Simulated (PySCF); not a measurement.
Choosing a molecule for a target property.

Species are written as SMILES; each is one conformer at its optimised geometry, gas phase, non-relativistic unless stated; the electronic structure was computed with PySCF and density fitting.

Dipoles, sizes and rotational constants follow the conformer. The torsions of the flexible species, by atom-mapped SMILES:
- `[CH3:1][CH:2]([CH3:3])[CH2:4][CH:5][Cl:6]`: C1–C2–C4–C5 -60°, C2–C4–C5–Cl6 -69°
- `[H]/[C:1]=[CH:2]\[C:3]([CH3:4])=[C:5]=[O:6]`: C1–C2–C3–C4 0°
- `[CH3:1][CH2:2][CH:3][C@H:4]([CH3:5])[Cl:6]`: C1–C2–C3–C4 158°, C2–C3–C4–C5 -162°

Question: Wanted: smallest rotational constant below 1.7 GHz (GFN2-xTB) and isotropic g value above 2.0055 (unrestricted B3LYP/pcH-1, mean-field spin–orbit), at GFN2-xTB geometries. Which candidate meets both?
A. `CC(C)C[CH]Cl` [radical]
B. `CC[CH][C@H](C)Cl` [radical]
C. `[H]/[C]=C\C(C)=C=O` [radical]
D. `O=C(C#CC)[CH2]` [radical]

Answer: A. Computed values:
```
                     species  smallest rotational constant  isotropic g value
  CC[CH][C@H](C)Cl [radical]                     1.164 GHz            2.00446
      CC(C)C[CH]Cl [radical]                     1.303 GHz            2.00607
    O=C(C#CC)[CH2] [radical]                     1.561 GHz            2.00498
[H]/[C]=C\C(C)=C=O [radical]                     1.898 GHz            2.00218
```

Run times: 4 timed runs behind this (inputs of 11 to 16 atoms) needed 16 to 61 s of wall time each, on one thread of various AMD EPYC, Arm Neoverse and Intel Xeon processors. The hosts were shared with other jobs.
